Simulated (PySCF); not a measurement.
Atoms are numbered as in `[F:1][C:2]1([Cl:3])[CH:4]=[CH:5]1`; H(Xn) means a hydrogen on atom n.

PySCF 2.14.0 with density-fitted response routines calculation with GIAO PBE0/pcSseg-1 shieldings and geometry from GFN2-xTB; rapidly exchanging positions averaged, no solvent model, one computed conformer, non-relativistic.

Shifts are taken against calculated references (same method and geometry level): ¹³C, ¹H against TMS; CFCl3 for ¹⁹F; ³⁵Cl vs HCl.

| atoms | nucleus | count | δ (ppm) |
| --- | --- | --- | --- |
| C4/C5 | ¹³C | 2 | 140.5 |
| Cl3 | ³⁵Cl | 1 | 284 |
| F1 | ¹⁹F | 1 | ? |
| H(C4)/H(C5) | ¹H | 2 | ? |
| C2 | ¹³C | 1 | 90.7 |

Q: Fill in the missing shifts.

A: 
- H(C4)/H(C5): 8.14 ppm, hydrogen on an alkene CH
- F1: -98.8 ppm, fluorine on an sp3 carbon

Carbons that carry Cl, above all several Cl atoms, come out too deshielded, partly because spin–orbit coupling is missing. Shifts are as computed. Against solution values, carbons near 30 ppm lie about +3 ppm off and those near 130 ppm about +5 ppm; carbons on Cl a further +6 ppm. Of 1211 compounds with measured shifts, 218 miss one by over three times the rms of a fit or turn the order of signals round; such compounds aren't used in these exercises. Unscaled 19F shifts against computed CFCl3 carry errors that often reach 10 to 50 ppm.

Timing: the PBE0/pcSseg-1 NMR shielding run behind this (7 atoms in its input) took 5.6 s on one thread (processor not recorded).
